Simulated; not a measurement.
# Molecular dynamics of BClH4O

Input file:

```yaml
crystal:
  periodic: [false, false, false]
  atoms:
    - { symbol: B, position_ang: [-0.15509, 0.242485, 0.078704] }
    - { symbol: Cl, position_ang: [0.011296, 0.007797, 2.236779] }
    - { symbol: H, position_ang: [0.902661, -0.153901, -0.330034] }
    - { symbol: O, position_ang: [-1.395255, -0.087951, -0.368564] }
    - { symbol: H, position_ang: [-1.42989, -0.974154, -0.747257] }
    - { symbol: H, position_ang: [-0.098876, 1.564391, 0.221045] }
    - { symbol: H, position_ang: [-0.108647, 1.204534, 1.159128] }
basis:
  gaussian: { orbitals: def2-SVP }
hamiltonian:
  xc: r2scan
  dispersion: d4
md:
  timestep: 0.5
  n_steps: 200
  ensemble: nve
  temperature: 100.0
  initial_velocities: maxwell_boltzmann
  seed: 9749
```

Run as:

```bash
$ dft run input.yaml --threads 2 --pin off --max-ram 3072MiB --backend cpu --events-out ev --progress --plain --runs-dir out
```

It starts at the highest image of a converged band. Of that band: The profile has 2 maxima (images 1, 6) with wells between them (image 3): this band takes more than one step, which may be the mechanism or a detour left from its start path. A vibrational analysis at the climbing image gives one clearly imaginary mode, 700i cm⁻¹: a first-order saddle point.

Output, in part (step lines, the closing report, with atoms numbered from 0):

```
md step     0: t =     0.00 fs  T =   100.0 K  F+E_penalty+E_count = -15302.98551620 eV  E_kin = 0.064630 eV  conserved = -15302.92088620 eV  (25 SCF iters)
md step     1: t =     0.50 fs  T =    98.8 K  F+E_penalty+E_count = -15302.98473248 eV  E_kin = 0.063851 eV  conserved = -15302.92088171 eV  (29 SCF iters)
md step     2: t =     1.00 fs  T =    95.3 K  F+E_penalty+E_count = -15302.98246079 eV  E_kin = 0.061593 eV  conserved = -15302.92086740 eV  (30 SCF iters)
md step     3: t =     1.50 fs  T =    89.9 K  F+E_penalty+E_count = -15302.97893122 eV  E_kin = 0.058085 eV  conserved = -15302.92084606 eV  (29 SCF iters)
md step     4: t =     2.00 fs  T =    83.0 K  F+E_penalty+E_count = -15302.97448340 eV  E_kin = 0.053661 eV  conserved = -15302.92082196 eV  (30 SCF iters)
md step     5: t =     2.50 fs  T =    75.4 K  F+E_penalty+E_count = -15302.96949939 eV  E_kin = 0.048700 eV  conserved = -15302.92079928 eV  (30 SCF iters)
md step     6: t =     3.00 fs  T =    67.4 K  F+E_penalty+E_count = -15302.96433803 eV  E_kin = 0.043557 eV  conserved = -15302.92078086 eV  (30 SCF iters)
md step     7: t =     3.50 fs  T =    59.6 K  F+E_penalty+E_count = -15302.95928995 eV  E_kin = 0.038522 eV  conserved = -15302.92076764 eV  (29 SCF iters)
[... lines left out ...]
Total energy: -15303.87250697 eV, -562.4069412939 hartree
Atom 0 at    -0.173177    -0.303897     0.460323 Å, force     0.155201     0.627961     0.270884 eV/Å
Atom 1 at    -0.014382    -0.092378     2.159512 Å, force    -0.013691     0.162807     0.939234 eV/Å
Atom 2 at     0.818883    -0.611373    -0.174542 Å, force    -0.121077    -0.165866     0.099031 eV/Å
Atom 3 at    -1.343461    -0.082532    -0.201576 Å, force     1.438917    -0.919344     0.169550 eV/Å
Atom 4 at    -0.904037    -0.557170    -0.930061 Å, force    -1.459195     0.294696    -1.478915 eV/Å
Atom 5 at    -0.049644     5.746538    -1.128361 Å, force    -0.062929     0.138422    -0.080736 eV/Å
Atom 6 at    -0.325010     6.359375    -1.489767 Å, force     0.062774    -0.138675     0.080952 eV/Å
Dipole moment:     0.115884    -0.161803    -0.342760 e Å
```

The steps, from the saved trajectory:

```json
{"time (fs)": "0", "T (K)": "100", "potential energy less start (eV)": "0.000", "conserved less start (meV/atom)": "0.00"}
{"time (fs)": "3", "T (K)": "67", "potential energy less start (eV)": "0.021", "conserved less start (meV/atom)": "0.01"}
{"time (fs)": "6", "T (K)": "31", "potential energy less start (eV)": "0.044", "conserved less start (meV/atom)": "0.02"}
{"time (fs)": "9", "T (K)": "28", "potential energy less start (eV)": "0.047", "conserved less start (meV/atom)": "0.02"}
{"time (fs)": "12", "T (K)": "45", "potential energy less start (eV)": "0.035", "conserved less start (meV/atom)": "0.02"}
{"time (fs)": "15", "T (K)": "74", "potential energy less start (eV)": "0.017", "conserved less start (meV/atom)": "0.01"}
{"time (fs)": "18", "T (K)": "94", "potential energy less start (eV)": "0.004", "conserved less start (meV/atom)": "0.01"}
{"time (fs)": "21", "T (K)": "101", "potential energy less start (eV)": "-0.001", "conserved less start (meV/atom)": "0.01"}
{"time (fs)": "24", "T (K)": "126", "potential energy less start (eV)": "-0.017", "conserved less start (meV/atom)": "0.03"}
{"time (fs)": "27", "T (K)": "226", "potential energy less start (eV)": "-0.082", "conserved less start (meV/atom)": "0.02"}
{"time (fs)": "30", "T (K)": "383", "potential energy less start (eV)": "-0.182", "conserved less start (meV/atom)": "0.03"}
{"time (fs)": "33", "T (K)": "604", "potential energy less start (eV)": "-0.326", "conserved less start (meV/atom)": "0.02"}
{"time (fs)": "36", "T (K)": "856", "potential energy less start (eV)": "-0.489", "conserved less start (meV/atom)": "-0.01"}
{"time (fs)": "39", "T (K)": "1077", "potential energy less start (eV)": "-0.632", "conserved less start (meV/atom)": "-0.01"}
{"time (fs)": "42", "T (K)": "1266", "potential energy less start (eV)": "-0.753", "conserved less start (meV/atom)": "0.01"}
{"time (fs)": "45", "T (K)": "1447", "potential energy less start (eV)": "-0.870", "conserved less start (meV/atom)": "0.01"}
{"time (fs)": "48", "T (K)": "1650", "potential energy less start (eV)": "-1.002", "conserved less start (meV/atom)": "-0.02"}
{"time (fs)": "51", "T (K)": "1839", "potential energy less start (eV)": "-1.124", "conserved less start (meV/atom)": "-0.06"}
{"time (fs)": "54", "T (K)": "1911", "potential energy less start (eV)": "-1.171", "conserved less start (meV/atom)": "-0.03"}
{"time (fs)": "57", "T (K)": "1917", "potential energy less start (eV)": "-1.174", "conserved less start (meV/atom)": "0.00"}
{"time (fs)": "60", "T (K)": "1905", "potential energy less start (eV)": "-1.167", "conserved less start (meV/atom)": "-0.02"}
{"time (fs)": "63", "T (K)": "1819", "potential energy less start (eV)": "-1.111", "conserved less start (meV/atom)": "-0.05"}
{"time (fs)": "66", "T (K)": "1618", "potential energy less start (eV)": "-0.982", "conserved less start (meV/atom)": "-0.03"}
{"time (fs)": "69", "T (K)": "1404", "potential energy less start (eV)": "-0.843", "conserved less start (meV/atom)": "0.02"}
{"time (fs)": "72", "T (K)": "1308", "potential energy less start (eV)": "-0.781", "conserved less start (meV/atom)": "0.03"}
{"time (fs)": "75", "T (K)": "1303", "potential energy less start (eV)": "-0.777", "conserved less start (meV/atom)": "0.00"}
{"time (fs)": "78", "T (K)": "1279", "potential energy less start (eV)": "-0.762", "conserved less start (meV/atom)": "-0.01"}
{"time (fs)": "81", "T (K)": "1330", "potential energy less start (eV)": "-0.795", "conserved less start (meV/atom)": "0.02"}
{"time (fs)": "84", "T (K)": "1629", "potential energy less start (eV)": "-0.988", "conserved less start (meV/atom)": "0.00"}
{"time (fs)": "87", "T (K)": "1959", "potential energy less start (eV)": "-1.202", "conserved less start (meV/atom)": "-0.05"}
{"time (fs)": "90", "T (K)": "2055", "potential energy less start (eV)": "-1.264", "conserved less start (meV/atom)": "-0.08"}
{"time (fs)": "93", "T (K)": "1893", "potential energy less start (eV)": "-1.159", "conserved less start (meV/atom)": "-0.10"}
{"time (fs)": "96", "T (K)": "1530", "potential energy less start (eV)": "-0.924", "conserved less start (meV/atom)": "-0.01"}
{"time (fs)": "99", "T (K)": "1399", "potential energy less start (eV)": "-0.839", "conserved less start (meV/atom)": "0.05"}
```

The run went to its last step. The conserved energy stayed within 0.11 meV per atom of its start (net change -0.001 meV per atom), so the integration is sound. The kinetic energy rose, since the run started high on the potential surface and went downhill. It ends in pieces (BClH2O + H2), so much of that is their flight and rotation, not heat. A run of 0.1 ps of so small a system gives no equilibrium averages. The orbitals stay closed-shell, which can raise the energy where a bond breaks towards radicals; this wasn't checked here.

Between its relaxed ends the band would form B1–H6, Cl2–H7 and break B1–Cl2, H6–H7. These pairs go: B1–H6 1.33 → 6.26 Å, Cl2–H7 1.61 → 7.42 Å, B1–Cl2 2.18 → 1.72 Å, H6–H7 1.00 → 0.76 Å. In the last frame they stand as before the step (other bonds may differ from the relaxed reactants and products). It ends as BClH2O + H2. Pairs count as bonded within 1.25 times the sum of covalent radii (0.12 Å more for H–H).

Last frame:

```xyz
7
Properties=species:S:1:pos:R:3
B -0.173 -0.304 0.460
Cl -0.014 -0.092 2.159
H 0.819 -0.611 -0.174
O -1.343 -0.083 -0.202
H -0.904 -0.557 -0.930
H -0.050 5.747 -1.128
H -0.325 6.359 -1.490
```

The run took 4.6 min on 2 threads of Arm Neoverse V1, on a shared host, peak memory 0.13 GiB.
